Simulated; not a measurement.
in.yaml

```yaml
crystal:
  periodic: [false, false, false]
  atoms:
    - {symbol: O, position_ang: [0.000000, 0.000000, 0.000000]}
    - {symbol: P, position_ang: [0.000000, 0.000000, 5.713000]}
basis:
  gaussian: {orbitals: 6-31G, point_charges: [{charge: -0.50, position_ang: [3.914, 0.808, -0.867]}]}
magnetization: {spin_polarized: false, initial_magnetization: 3}
hamiltonian: {xc: {name: B3LYP}}
correlation: {method: ccsdt_q_b, electrons: valence}
accuracy: high
output: {forces: true}
```

```sh
$ dft run in.yaml --threads 1 --pin off --events-out ev --progress --plain --max-ram 2393MiB
```

Output:

```
343 factors; integrals over basis functions are off by at most 3.7e-9 eV
mean field evaluation 1: about -11315.8537 eV, gradient 4.1e1 eV
mean field evaluation 2: about -11315.8587 eV, gradient 4.1e1 eV
mean field evaluation 4: about -11257.3484 eV, gradient 1.2e2 eV
mean field evaluation 8: about -11325.4174 eV, gradient 5.5e0 eV
mean field evaluation 16: about -11325.6307 eV, gradient 3.9e-2 eV
mean field evaluation 32: about -11325.6619 eV, gradient 4.5e-6 eV
mean field evaluation 64: about -11325.6615 eV, gradient 2.5e-2 eV
mean field evaluation 96: about -11324.9480 eV, gradient 1.4e1 eV
mean field evaluation 128: about -11326.7002 eV, gradient 1.2e-4 eV
mean field evaluation 160: about -11326.7001 eV, gradient 2.5e-3 eV
...
mean field -11326.70016259 eV, -416.2485534622 hartree, gradient 1.5e-8 eV, S^2 3.750000; 17 other end points of the search recorded, 0 dependent functions left out
...
unrestricted determinant -11304.23015699 eV, -415.4227959871 hartree, S^2 4.7535
6 core orbitals not correlated: weight in the atoms' cores, before any rotation towards them, 1.000 or more for the frozen orbitals, at most 0.000 for the correlated occupied ones
reference -11302.86619055 eV, -415.3726711447 hartree; 7, 4 occupied and 9, 12 virtual orbitals, 343 factors
second order -1.91588383 eV of doubles, -0.05161628 eV of singles
...
cycle 290  -2.76993702 eV  change    1.0e-7 eV  update   1.1e-5
cycle 291  -2.76993693 eV  change    9.3e-8 eV  update   1.2e-5
cycle 292  -2.76993679 eV  change    1.4e-7 eV  update   1.5e-5
cycle 293  -2.76993654 eV  change    2.5e-7 eV  update   1.7e-5
cycle 294  -2.76993578 eV  change    7.6e-7 eV  update   1.9e-5
cycle 295  -2.76993506 eV  change    7.2e-7 eV  update   2.2e-5
cycle 296  -2.76993494 eV  change    1.2e-7 eV  update   1.9e-5
cycle 297  -2.76993528 eV  change   -3.4e-7 eV  update   9.5e-6
cycle 298  -2.76993532 eV  change   -3.4e-8 eV  update   2.2e-5
cycle 299  -2.76993528 eV  change    3.5e-8 eV  update   1.5e-5
Error: not converged in 300 cycles: update norm 1.164e-5, energy change -4.670e-8 eV, smallest ratio of the change in the update to the step in singles and doubles: 6.8e-3
```

The run gave no result to rely on (not converged).

Ran on 1 thread of Arm Neoverse V1, shared host: 55 s wall, 0.2 GiB peak host memory.
